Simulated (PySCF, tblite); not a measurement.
A complex of bromine monofluoride and dimethyl sulfide

A gas-phase complex of bromine monofluoride and dimethyl sulfide; neutral, singlet. The structure comes from a short search (6 tight-binding starts) and was relaxed by PBE0-D3(BJ)/def2-SVPD; another way of binding may lie lower. No frequency run checks that it is a minimum.

Parts: 1 = bromine monofluoride (FBr), atoms 1–2; 2 = dimethyl sulfide (CSC), atoms 3–11.

```xyz
11

Br    1.329    0.309   -0.214
F    -0.265   -0.271    0.607
C     4.460   -0.468   -0.976
S     3.517    1.048   -1.205
C     4.129    2.019    0.183
H     5.531   -0.268   -1.120
H     4.113   -1.180   -1.734
H     4.270   -0.879    0.024
H     3.589    2.974    0.171
H     5.205    2.203    0.066
H     3.921    1.495    1.125
```
Atom numbers follow the order of the file, from 1.

Contacts between parts, classed by geometry: Br1···S4 2.513 Å (bond).

The parts are joined by the bond Br1–S4, so these are energies of forming such bonds; deforming the relaxed parts to their shape in the adduct costs 3.1 kcal/mol, which the interaction energies leave out.

Interaction energies are complex less parts, with the parts frozen as they stand in it; counterpoise-corrected, in kcal/mol (PySCF).

(1) Give the interaction energy at each level run.

(2) What holds them together? Decompose the wB97M-D3(BJ)/def2-SVPD energy: frozen parts, their antisymmetrised product, then relaxation.

The parts were also relaxed and run alone, at the levels used for the complex: shieldings by PBE0/pcSseg-2; core levels by delta-SCF with SCAN, pcX-2 on the ionised atom and pcseg-1 elsewhere, spin-free X2C (2p3/2 is the spin-free 2p value less a third of a first-order spin-orbit splitting).

Values alone: shielding of Br1 (ppm): -1241.8; shielding of S4 (ppm): 577.0; F2 1s core level (eV): 693.36; C3 1s core level (eV): 291.27; S4 2p3/2 core level (eV): 169.15.

(3) How do these values change when the complex forms?

## Answers

(1) 
```
                 level  interaction  superposition error removed
wB97M-D3(BJ)/def2-SVPD       -18.22                        -1.58
 PBE0-D3(BJ)/def2-SVPD       -25.02                        -1.67
```

(2) electrostatic -52.5, Pauli repulsion +79.4, orbital relaxation -44.5, dispersion correction -2.2 kcal/mol, which sum to the value before the counterpoise correction; the Pauli term holds the exchange-correlation of the frozen density too. Of the attraction, 53 % is electrostatic, 45 % is orbital relaxation, 2 % is dispersion correction.

(3) 
| property | alone | in the complex | change |
| --- | --- | --- | --- |
| shielding of Br1 (ppm) | -1241.8 | 747.3 | +1989.1 |
| shielding of S4 (ppm) | 577.0 | 491.1 | -85.9 |
| F2 1s core level (eV) | 693.36 | 688.76 | -4.60 |
| C3 1s core level (eV) | 291.27 | 292.11 | +0.83 |
| S4 2p3/2 core level (eV) | 169.15 | 170.61 | +1.46 |

Shieldings and excitations lack spin-orbit coupling, which matters at and next to atoms heavier than Zn.

Timing: 5 timed runs behind this (inputs of 11 atoms) took 19 to 55 s of wall time each (median 20 s), on one thread of AMD EPYC 7R43. For example: PBE0/pcSseg-2 NMR shielding in PySCF, 55 s. The hosts were shared with other jobs.
